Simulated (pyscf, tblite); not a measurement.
## Routes from O=W(F)(F)(F)–F (SMILES [O]=[W]([F])([F])([F])[F]) + H₂ (SMILES [H][H])

Candidate steps break at most two bonds and form at most two. Each was searched with GFN2-xTB (tblite) first. Single points on ωB97X-D3(BJ)/def2-SVP structures (PySCF, gas phase). Energies: ωB97M-D3(BJ)/def2-TZVP, kJ/mol, from the separated reactants, singlet surface; ΔG‡ with ideal gas, 1 atm, RRHO with modes under 100 cm⁻¹ raised to 100, one conformer, R ln 2 for chiral ones without a mode under 150 cm⁻¹.

| products | type | ΔE‡ | ΔE | ΔG‡ 298 K | ΔG‡ 900 K | ν‡ (cm⁻¹) |
|---|---|---|---|---|---|---|
| O=WH(F)(F)–F + HF | four-centre exchange | 159.0 | +112.2 | 197.9 | 270.4 | 1023i |
| HO–WH(F)(F)(F)–F | addition across a multiple bond or ene-type step | 199.6 | +94.0 | 257.4 | 328.3 | 1685i |

Row 1: On the product side the descent ends in a bound adduct, 34.0 kJ/mol under the separated species and 72.6 kJ/mol under the saddle at ωB97X-D3(BJ)/def2-TZVP. 

Candidates for which no direct saddle was found, with how the search ended (this doesn't prove that none exists):
- HO–W(F)(F)–F + HF: saddle found joins the same species on both sides

Plain bond fissions and candidates not yet searched are not listed, and one of them may be faster. Each barrier is that of the saddle found; lower ones may exist. Elements past Kr carry the def2 core potentials, without spin-orbit coupling.
